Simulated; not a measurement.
Conformers of `COCCO`, each relaxed with PBE0-D4/def2-TZVP. CBS adds the triple-zeta coupled-cluster correction to the MP2 limit.

Not all of them had a frequency check.

Conformer A:

```xyz
13

C     1.076   -1.310   -0.369
O     1.053   -0.130    0.393
C     0.265    0.898   -0.170
C    -1.206    0.688    0.115
O    -1.440    0.572    1.497
H     1.745   -2.007    0.136
H     0.087   -1.775   -0.456
H     1.460   -1.118   -1.380
H     0.598    1.824    0.306
H     0.443    0.977   -1.253
H    -1.774    1.549   -0.247
H    -1.579   -0.197   -0.422
H    -0.727    0.028    1.848
```

Conformer B:

Z-matrix (Å, degrees):
```
C
O 1 1.401
H 1 1.099 2 111.4
H 1 1.090 2 107.7 3 -119.5
H 1 1.099 2 111.4 3 121.2
C 2 1.407 1 112.9 3 -59.9
C 6 1.507 2 107.4 1 174.7
H 6 1.101 2 110.7 1 -64.7
H 6 1.100 2 110.1 1 55.0
O 7 1.407 6 111.7 2 -60.9
H 7 1.099 6 109.1 2 62.3
H 7 1.093 6 109.6 2 -179.6
H 10 0.963 7 106.4 6 50.7
```

(1) Which is lowest in electronic energy at CCSD(T)/CBS (frozen core, def2 sets), and by how much? (An estimate is asked.)

(2) Give the energies relative to B (kJ/mol) with B3LYP-D4/def2-TZVPP, B2PLYP/def2-TZVPP, B3LYP/def2-TZVPP, CCSD/def2-TZVPP, CCSD(T)/def2-TZVPP, SCS-MP2/def2-QZVPP, HF/CBS(def2). (An estimate is asked.)

Answers

(1) The program gave: B; A lies 5.7 kJ/mol higher.

(2) Computed: 
| level | A |
| --- | --- |
| B3LYP-D4/def2-TZVPP | 5.6 |
| B2PLYP/def2-TZVPP | 6.7 |
| B3LYP/def2-TZVPP | 7.3 |
| CCSD/def2-TZVPP | 6.2 |
| CCSD(T)/def2-TZVPP | 5.4 |
| SCS-MP2/def2-QZVPP | 6.6 |
| HF/CBS(def2) | 10.1 |

B3LYP here is the variant with VWN-RPA as its local correlation; programs differ in this.

Wall times of runs on species here (13 atoms): PBE0-D4/def2-TZVPP single point (2 runs), 4.1 to 4.6 s each on 2 threads; B3LYP-D4/def2-TZVPP single point (2 runs), 7 to 7.5 s each on 2 threads; MP2/def2-QZVPP single point (2 runs), 10 to 17 s each on one NVIDIA H100 GPU, with 2 threads; PBE0-D4/def2-TZVP relaxation (2 runs), 12 to 16 s each on one NVIDIA H100 GPU, with 2 threads. The processor was AMD EPYC 7R13. The hosts and some GPUs were shared, and the program was a development build.
